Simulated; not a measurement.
Results of r²SCAN (plane waves, PAW) for rock-salt RbCl.

Run with plane-wave cutoff 560 eV, 10×10×10 k mesh, Fermi–Dirac smearing 0.01 eV, scalar-relativistic PAW data made under PBE.

On both sides of the equilibrium volume: at 35.455 Å³/atom the pressure is 0.35 GPa and the direct gap at Γ 5.617 eV; at 36.902 Å³/atom they are -0.32 GPa and 5.489 eV. The fitted bulk modulus is 16.7 GPa.

Problem. Work out the volume deformation potential of this gap and its pressure coefficient, in two ways.

Solution. a_V = dE_g/d ln V = (5.489 − 5.617)/ln(36.902/35.455) = -3.20 eV. Since dP = −B d ln V, dE_g/dP = −a_V/B = 192 meV/GPa. Straight from the pressures: (5.617 − 5.489)/(0.35 − (-0.32)) = 191 meV/GPa. At this level and over this range the gap at Γ widens under pressure.

Spin–orbit coupling is not included.
